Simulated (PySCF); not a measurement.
# Identify the compound

The spectra below were simulated for a compound C₇H₅N.

¹H NMR (400 MHz, computed): δ 8.00 (d, 2H), 7.84 (m, 1H), 7.78 (m, 2H).

¹³C{¹H} NMR (computed): δ 140.0 (CH), 137.7 (CH), 134.5 (CH), 124.5 (C), 117.8 (C).

[PySCF 2.14: PBE0/pcSseg-1 with gauge-including orbitals; GFN2-xTB geometry; no solvent; fast rotation and ring inversion assumed for equivalent nuclei; non-relativistic; one computed conformer]

Referencing at the same level of theory: ¹H and ¹³C vs TMS.

Q: Which of these isomers gave the spectra?
A. N#Cc1ccccc1
B. C#C/C=C\C=C/C#N
C. C#C/C=C(/C#N)C=C
D. C#Cc1cccnc1
E. N#C[C@]12C=C[C@H]1C=C2

A: A. 

1. Rings plus π bonds: 6 (1 ring in the answer).
2. 5 carbon signals for 7 carbons: some carbons are equivalent by symmetry or fast rotation.
3. Carbon types of the structure: 2 × C, 5 × CH, which accounts for all hydrogens.
4. δC 140.0, 137.7, 134.5: aromatic CH; the aromatic region.
5. δC 124.5: nitrile carbon; this is the usual window of a C≡N carbon, which has no attached hydrogen.
6. δC 117.8: substituted aromatic carbon.
7. δH 8.00, 7.84, 7.78: hydrogen on an aromatic CH; ring-current deshielding.

The others: C#C/C=C\C=C/C#N would give 7 carbon signals, not 5; N#C[C@]12C=C[C@H]1C=C2 has carbons computed at 156.7, 152.6, 120.9, 58.6, 46.2; C#C/C=C(/C#N)C=C would give 7 carbon signals, not 5; C#Cc1cccnc1 would give 7 carbon signals, not 5.

Shifts are as computed. Against solution values, carbons near 30 ppm lie about +3 ppm off and those near 130 ppm about +5 ppm. Of 1211 compounds with measured shifts, 218 miss one by over three times the rms of a fit or turn the order of signals round; such compounds aren't used in these exercises. No couplings were computed; multiplicities are counted from neighbouring protons, with m where these are inequivalent, close in shift, in a saturated or five-membered ring or joined by F or P, and br s for small geminal =CH2 splittings.

Time and hardware: 5 timed runs behind this (PBE0/pcSseg-1 NMR shielding; inputs of 13 atoms) took 14 to 32 s of wall time each (median 20 s), on one thread of various Arm Neoverse processors (where recorded). Some hosts were shared, so the times are rough.
